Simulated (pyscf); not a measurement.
Cl–HfH(Cl)–Cl + H• → Cl–HfH(Cl)–Cl + H• (substitution at Hf; doublet surface; H–Hf broken, H–Hf formed). Structures and frequencies: ωB97X-D3(BJ)/def2-SVP in PySCF. Energies in kcal/mol from the separated reactants.

```
level                   barrier  reaction energy
----------------------  -------  ---------------
PBE/def2-TZVP              -5.4              0.0
r²SCAN/def2-TZVP           -5.9              0.0
B3LYP-D3(BJ)/def2-TZVP     -4.1              0.0
PBE0-D3(BJ)/def2-TZVP      -1.2              0.0
M06-2X/def2-TZVP              …              0.0
ωB97M-D3(BJ)/def2-TZVP        …              0.0
```

### Question
Complete the blanks.

### Answer

- M06-2X/def2-TZVP, barrier: 2.0
- ωB97M-D3(BJ)/def2-TZVP, barrier: 4.3

At PBE, r²SCAN, B3LYP-D3(BJ), PBE0-D3(BJ) this geometry lies under the reactants; that is no barrier but a single point on another level's saddle; such a level's own saddle, if it has one, lies nearer that side and is low. At PBE, r²SCAN, B3LYP-D3(BJ), PBE0-D3(BJ) this geometry lies under the product side: in single points on another level's saddle the reverse barrier vanishes, and the forward threshold there is about the reaction energy. One saddle was located; it need not be the lowest between these sides. The angle at the attacked Hf is 180°. Open-shell species with a d-block atom are single-reference here; other states, and whether the spin sits on metal or ligand, were not checked. Elements past Kr carry the def2 core potentials, without spin-orbit coupling.
